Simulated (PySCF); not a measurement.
# PO2 (phosphorus dioxide) at 6 levels

Aim: a comparison of 6 runs (U-r2SCAN/def2-TZVPP, U-wB97X/def2-TZVPP, UBLYP/def2-TZVPP, UPBE/def2-TZVPP, UPBE0/def2-TZVPP, UTPSS/def2-TZVPP) of PO2 (phosphorus dioxide). 

The calculation is run with PySCF 2.14.0.

1 further run of the same task is left out (set aside as unsound or not needed). Runs told in other sessions of the task aren't counted.

## 1. Starting point

PO2 has 3 atoms, charge 0, and is taken as a doublet. SMILES: `[O]P=O`. One bond was lengthened or shortened from a relaxed shape.

Bond lengths: O1–P2 1.464 Å, P2–O3 1.903 Å. Angles: O1–P2–O3 123.4°.

## 2. A single-point energy at U-r2SCAN/def2-TZVPP (run 1)

job.py reads:

```python
from pyscf import gto, dft

mol = gto.M(
    atom='''
O      0.356892     3.099946     0.539882
P     -1.033285     0.928122    -0.461295
O      0.136495    -2.462956    -0.199442
''',
    verbose=3,
    max_memory=1860,
    spin=1,
    unit='bohr',
    basis='def2-tzvpp',
)

ks = dft.UKS(mol, xc='r2scan')
ks.grids.level = 5
ks.conv_tol = 1e-10
ks.kernel()
if not ks.converged:
    ks = ks.newton().run(ks.mo_coeff, ks.mo_occ)

e_final = ks.e_tot
print('E(%s) = %.9f' % ('R2SCAN', e_final))
```

Command:

```bash
$ OMP_NUM_THREADS=1 python job.py
```

The log of the run:

```text
converged SCF energy = -491.715539615207  <S^2> = 0.76300738  2S+1 = 2.0129654
E(R2SCAN) = -491.715539615
```

Wall time 66 s (1 thread of Arm Neoverse V2, shared host); peak memory 0.58 GiB.

## 3. A single-point energy at U-wB97X/def2-TZVPP (run 2)

calc.py reads:

```python
from pyscf import gto, dft

mol = gto.M(
    atom='''
O      0.356892     3.099946     0.539882
P     -1.033285     0.928122    -0.461295
O      0.136495    -2.462956    -0.199442
''',
    unit='bohr',
    verbose=4,
    spin=1,
    charge=0,
    max_memory=1860,
    basis='def2-tzvpp',
)

mf = dft.UKS(mol)
mf.xc = 'wb97x'
mf.conv_tol = 1e-10
mf.grids.level = 5
mf.kernel()
if not mf.converged:
    mf = mf.newton().run(mf.mo_coeff, mf.mo_occ)

e_tot = mf.e_tot
print('E(%s) = %.9f' % ('WB97X', e_tot))
```

Command:

```bash
$ OMP_NUM_THREADS=1 python calc.py
```

The log of the run:

```text
PySCF version 2.14.0

[... 51 lines left out ...]
WARN: HOMO -0.319293413609934 >= LUMO -0.319293413609927
[... 94 lines left out ...]
converged SCF energy = -491.755725774504  <S^2> = 0.76029637  2S+1 = 2.01027
E(WB97X) = -491.755725775
```

Wall time 48 s (1 thread of Arm Neoverse V2, shared host); peak memory 0.53 GiB.

Run 3 isn't shown in full; the table further down has it.

## 4. A single-point energy at UPBE/def2-TZVPP (run 4)

input.py reads:

```python
from pyscf import gto, dft

mol = gto.M(
    atom='''
O      0.356892     3.099946     0.539882
P     -1.033285     0.928122    -0.461295
O      0.136495    -2.462956    -0.199442
''',
    verbose=3,
    max_memory=1860,
    spin=1,
    basis='def2-tzvpp',
    unit='bohr',
)

mf = dft.UKS(mol)
mf.xc = 'pbe'
mf.conv_tol = 1e-10
mf.grids.level = 5
mf.kernel()
if not mf.converged:
    mf = mf.newton().run(mf.mo_coeff, mf.mo_occ)

etot = mf.e_tot
print('Final energy', etot)
```

Command:

```bash
$ OMP_NUM_THREADS=1 python input.py
```

The log of the run:

```text
converged SCF energy = -491.513205490157  <S^2> = 0.75734883  2S+1 = 2.0073354
Final energy -491.513205490157
```

Run time: 24 s. Hardware: 1 thread of Arm Neoverse V2, shared host; peak memory 0.53 GiB.

Run 5 isn't shown in full; the table further down has it.

## 5. A single-point energy at UTPSS/def2-TZVPP (run 6)

mol.xyz reads:

```xyz
3

O      0.188859     1.640421     0.285693
P     -0.546791     0.491141    -0.244107
O      0.072230    -1.303340    -0.105540
```

job.py reads:

```python
from pyscf import gto, dft

mol = gto.M(
    atom='mol.xyz',
    spin=1,
    max_memory=1860,
    verbose=4,
    basis='def2-tzvpp',
)

mf = dft.UKS(mol, xc='tpss')
mf.conv_tol = 1e-10
mf.grids.level = 5
mf.kernel()
if not mf.converged:
    mf = mf.newton().run(mf.mo_coeff, mf.mo_occ)

energy = mf.e_tot
print('E(%s) = %.9f' % ('TPSS', energy))
```

Command:

```bash
$ OMP_NUM_THREADS=1 python job.py
```

The log of the run:

```text
PySCF version 2.14.0

[... 53 lines left out ...]
WARN: HOMO -0.304798401640021 >= LUMO -0.304798401640028
[... 66 lines left out ...]
converged SCF energy = -491.855699326156  <S^2> = 0.75796627  2S+1 = 2.0079505
E(TPSS) = -491.855699326
```

Run time: 60 s. Hardware: 1 thread of Arm Neoverse V2, shared host; peak memory 0.58 GiB.

## 6. Overview of the runs

```csv
run,level,energy (Eh),dipole moment (D),HOMO energy (eV),LUMO energy (eV),wall time
1,U-r2SCAN/def2-TZVPP,-491.715540,1.55,-7.82,-5.87,66 s
2,U-wB97X/def2-TZVPP,-491.755726,1.63,-11.19,-2.41,48 s
3,UBLYP/def2-TZVPP,-491.818969,1.76,-7.46,-6.43,23 s
4,UPBE/def2-TZVPP,-491.513205,1.69,-7.56,-6.51,24 s
5,UPBE0/def2-TZVPP,-491.516460,1.58,-8.86,-4.76,30 s
6,UTPSS/def2-TZVPP,-491.855699,1.58,-7.65,-6.21,60 s
```

## 7. What came out

| quantity | value |
| --- | --- |
| run 6: total energy | -491.85570 Eh |
| run 6: dipole moment | 1.58 D |
| run 6: HOMO energy (highest over α and β) | -7.65 eV |
| run 6: LUMO energy (lowest over α and β) | -6.21 eV |
| run 6: ⟨S²⟩ | 0.758 |

**Reading.** The dipole moment (its size) runs from 1.55 D (U-r2SCAN/def2-TZVPP) to 1.76 D (UBLYP/def2-TZVPP). Totals of different functionals can't be ranked against each other. All runs together took 4.2 min, the longest 66 s.
